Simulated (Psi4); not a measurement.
# TPSSh/cc-pVDZ run of C2H6S2 (1,2-ethanedithiol)

Aim: the vertical ionisation energy of C2H6S2 (1,2-ethanedithiol) at TPSSh/cc-pVDZ, from 2 runs. 

Program for the calculation: Psi4 1.11.

2 further runs of the same task are left out: 1 that didn't finish, 1 set aside as unsound or not needed.

## Step 1: The molecule

C2H6S2 has 10 atoms, charge 0, and is taken as a singlet. SMILES: `SCCS`. Geometry: relaxed at PBE0-D4/def2-TZVP. This is one conformer, not always the lowest.

Bond lengths: S1–C2 1.813 Å, C2–C3 1.514 Å, C3–S4 1.813 Å, S1–H5 1.343 Å, C2–H6 1.093 Å, C2–H7 1.090 Å, C3–H8 1.090 Å, C3–H9 1.093 Å, S4–H10 1.343 Å. Some angles: S1–C2–C3 113.1°, C2–C3–S4 113.1°, S1–C2–H6 104.6°, S1–C2–H7 110.2°, C3–C2–H6 110.4°, C3–C2–H7 111.0°, C2–S1–H5 96.8°, C2–C3–H8 111.0°, C2–C3–H9 110.4°, S4–C3–H8 110.2°.

## Step 2: Energy and gradient at TPSSh/cc-pVDZ

Input file c2h6s2.in:

```
memory 2.2 GB

molecule {
  S
  C 1 1.812658
  C 2 1.514324 1 113.06899
  S 3 1.812658 2 113.06899 1 180.0
  H 1 1.342824 2 96.7825 3 -67.43645
  H 2 1.092564 3 110.42142 4 -63.19062
  H 2 1.0904 6 107.14498 3 -121.04539
  H 3 1.0904 2 111.03688 7 180.0
  H 3 1.092564 8 107.14498 2 -120.65544
  H 4 1.342824 3 96.7825 8 -57.49886
  symmetry c1
  no_reorient
  no_com
}

set puream true
set e_convergence 1e-09
set d_convergence 1e-08
set scf_type pk
set dft_radial_points 99
set dft_spherical_points 590

e_tot, wfn = gradient('tpssh/cc-pVDZ', return_wfn=True)
oeprop(wfn, 'WIBERG_LOWDIN_INDICES', 'MAYER_INDICES', 'QUADRUPOLE')
```

Run with:

```sh
psi4 c2h6s2.in c2h6s2.out -n 1
```

c2h6s2.out:

```text
[...]
  Running in c1 symmetry.
[...]
  Nuclear repulsion =  202.750609756002490
[...]
  Multiplicity = 1
[...]
  Nalpha       = 25
  Nbeta        = 25
[...]
    Number of basis functions: 94
[...]
   @RKS iter   1:  -875.99548154017373   -2.38532e-02   7.16888e-03 DIIS/ADIIS
[...]
   @RKS iter  10:  -876.25023694712900   -5.79803e-12   5.30427e-09 DIIS
[...]
    Orbital Energies [Eh]
    ---------------------
    Doubly Occupied:
       1A    -88.730536     2A    -88.730536     3A    -10.165792
       4A    -10.165632     5A     -7.865577     6A     -7.865560
       7A     -5.817293     8A     -5.817293     9A     -5.813314
      10A     -5.813314    11A     -5.805710    12A     -5.805710
      13A     -0.809935    14A     -0.739740    15A     -0.649444
      16A     -0.593108    17A     -0.475987    18A     -0.424650
      19A     -0.412520    20A     -0.389586    21A     -0.351707
      22A     -0.340902    23A     -0.307384    24A     -0.234146
      25A     -0.225870
[...]
  @RKS Final Energy:  -876.25023694712900
   => Energetics <=
    Nuclear Repulsion Energy =            202.7506097560024898
    One-Electron Energy =               -1609.5506791577402055
    Two-Electron Energy =                 588.8441133634787548
    DFT Exchange-Correlation Energy =     -58.2942809088699363
    Empirical Dispersion Energy =           0.0000000000000000
    VV10 Nonlocal Energy =                  0.0000000000000000
    Total Energy =                       -876.2502369471289967
[...]
  -Total Gradient:
     Atom            X                  Y                   Z
    ------   -----------------  -----------------  -----------------
       1        0.007136052327    -0.003264873890     0.010504127785
       2       -0.000457099872    -0.000520812471    -0.003797409120
       3        0.000457100795     0.000520812778     0.003797409075
       4       -0.007136053650     0.003264874006    -0.010504128129
       5       -0.006851459883     0.002803310566     0.000863196244
       6        0.005264770190    -0.003121768588    -0.001100542525
       7       -0.005105175396    -0.003575713671    -0.002349241361
       8        0.005105175551     0.003575712260     0.002349242882
       9       -0.005264769965     0.003121769766     0.001100541033
      10        0.006851459904    -0.002803310757    -0.000863195892
[...]
 Multipole Moments:
 ------------------------------------------------------------------------------------
     Multipole            Electronic (a.u.)      Nuclear  (a.u.)        Total (a.u.)
 ------------------------------------------------------------------------------------
 L = 1.  Multiply by 2.5417464519 to convert [e a0] to [Debye]
 Dipole X            :         -0.0000000            0.0000001            0.0000000
 Dipole Y            :         -0.0000001            0.0000001            0.0000000
 Dipole Z            :         -0.0000000            0.0000000           -0.0000000
 Magnitude           :                                                    0.0000000
 L = 2.  Multiply by 1.3450342976 to convert [e a0^2] to [Debye ang]
 Quadrupole XX       :        -49.1960121           21.8190418          -27.3769703
 Quadrupole XY       :         -2.1564024            1.2936417           -0.8627607
[...]
```

Run time: 2.6 min. Hardware: 1 thread of Intel Xeon Platinum 8259CL at 2.50GHz (Skylake/Cascade Lake), shared host; peak memory 1.3 GiB.

## Step 3: The doublet cation, same level

Input file c2h6s2.xyz:

```xyz
10
C2H6S2
S      1.845640    -1.009210     0.713940
C      0.362480    -0.615570    -0.250950
C     -0.362480     0.615570     0.250950
S     -1.845640     1.009210    -0.713940
H      2.563000     0.065170     0.347500
H     -0.272900    -1.498880    -0.152200
H      0.615020    -0.517720    -1.307180
H     -0.615020     0.517720     1.307180
H      0.272900     1.498880     0.152200
H     -2.563000    -0.065170    -0.347500
```

Input file job.py:

```python
import psi4

psi4.set_memory('2200 MB')
psi4.set_num_threads(1)
psi4.core.set_output_file('psi4.out', False)

with open('c2h6s2.xyz') as f:
    atoms = ''.join(f.readlines()[2:])
mol = psi4.geometry('1 2\n' + atoms + 'symmetry c1\nno_reorient\nno_com')

options = {'reference': 'uks', 'puream': True, 'e_convergence': 1e-09, 'd_convergence': 1e-08, 'scf_type': 'pk', 'dft_radial_points': 99, 'dft_spherical_points': 590, 'maxiter': 100}
psi4.set_options(options)

E, wfn = psi4.gradient('tpssh/cc-pVDZ', return_wfn=True)
print('gradient / Eh bohr^-1')
print(E.np.round(6))
print(f'energy = {wfn.energy():.10f} Eh')
```

Run with:

```sh
python job.py
```

psi4.out, cut to the lines that bear on the results:

```text
[...]
  Running in c1 symmetry.
[...]
  Nuclear repulsion =  202.750623496784669
[...]
  Multiplicity = 2
[...]
  Nalpha       = 25
  Nbeta        = 24
[...]
    Number of basis functions: 94
[...]
   @UKS iter   1:  -875.73439984966240    2.37229e-01   6.48707e-03 DIIS/ADIIS
[...]
   @UKS iter  14:  -875.93258019582299   -4.49063e-11   6.11406e-09 DIIS
[...]
   @S^2 Observed:                7.536928720E-01
[...]
  @UKS Final Energy:  -875.93258019582299
   => Energetics <=
    Nuclear Repulsion Energy =            202.7506234967846694
    One-Electron Energy =               -1598.1738567109844098
    Two-Electron Energy =                 577.4929619748468212
    DFT Exchange-Correlation Energy =     -58.0023089564701309
    Empirical Dispersion Energy =           0.0000000000000000
    VV10 Nonlocal Energy =                  0.0000000000000000
    Total Energy =                       -875.9325801958229931
[...]
 Multipole Moments:
 ------------------------------------------------------------------------------------
     Multipole            Electronic (a.u.)      Nuclear  (a.u.)        Total (a.u.)
 ------------------------------------------------------------------------------------
 L = 1.  Multiply by 2.5417464519 to convert [e a0] to [Debye]
 Dipole X            :         -0.0000002            0.0000000           -0.0000002
 Dipole Y            :          0.0000001           -0.0000000            0.0000001
 Dipole Z            :         -0.0000001            0.0000000           -0.0000001
 Magnitude           :                                                    0.0000002
[...]
  -Total Gradient:
     Atom            X                  Y                   Z
    ------   -----------------  -----------------  -----------------
       1        0.005710211393     0.005541540554    -0.002409385516
       2       -0.005752404258     0.023240181660     0.007656094034
       3        0.005752407193    -0.023240183598    -0.007656092829
       4       -0.005710211766    -0.005541536395     0.002409383078
       5       -0.006711725906    -0.007113517659     0.003219206957
       6        0.001686159699     0.005891627150    -0.001309984289
       7       -0.005296691162    -0.002048557898     0.004744717514
       8        0.005296690780     0.002048558136    -0.004744717088
       9       -0.001686159634    -0.005891626363     0.001309984069
      10        0.006711723663     0.007113514413    -0.003219205930
[...]
```

On the terminal:

```text
gradient / Eh bohr^-1
[[ 0.00571   0.005542 -0.002409]
 [-0.005752  0.02324   0.007656]
 [ 0.005752 -0.02324  -0.007656]
 [-0.00571  -0.005542  0.002409]
 [-0.006712 -0.007114  0.003219]
 [ 0.001686  0.005892 -0.00131 ]
 [-0.005297 -0.002049  0.004745]
 [ 0.005297  0.002049 -0.004745]
 [-0.001686 -0.005892  0.00131 ]
 [ 0.006712  0.007114 -0.003219]]
energy = -875.9325801958 Eh
```

Run time: 4.6 min. Hardware: 1 thread of Intel Xeon Platinum 8259CL at 2.50GHz (Skylake/Cascade Lake), shared host; peak memory 1.3 GiB.

## Step 4: Outcome

At TPSSh/cc-pVDZ:

```
                                          quantity          value
                      singlet C2H6S2: total energy  -876.25024 Eh
                     singlet C2H6S2: dipole moment         0.00 D
                       singlet C2H6S2: HOMO energy       -6.15 eV
                       singlet C2H6S2: LUMO energy        0.30 eV
                     singlet C2H6S2: HOMO–LUMO gap        6.45 eV
          singlet C2H6S2: largest force on an atom     0.674 eV/Å
                      doublet cation: total energy  -875.93258 Eh
doublet cation: HOMO energy (highest over α and β)      -11.79 eV
 doublet cation: LUMO energy (lowest over α and β)      -11.13 eV
                              doublet cation: ⟨S²⟩          0.754
          doublet cation: largest force on an atom     1.293 eV/Å
vertical ionisation energy (to the doublet cation)       8.644 eV
```

**Reading.** Removing an electron at fixed nuclei costs 8.64 eV (834 kJ/mol). The largest force (singlet C2H6S2) is 0.67 eV/Å: the shape isn't a stationary point for this species at this level. −ε(HOMO) before ionisation, 6.15 eV, is 2.50 eV below this ionisation energy.
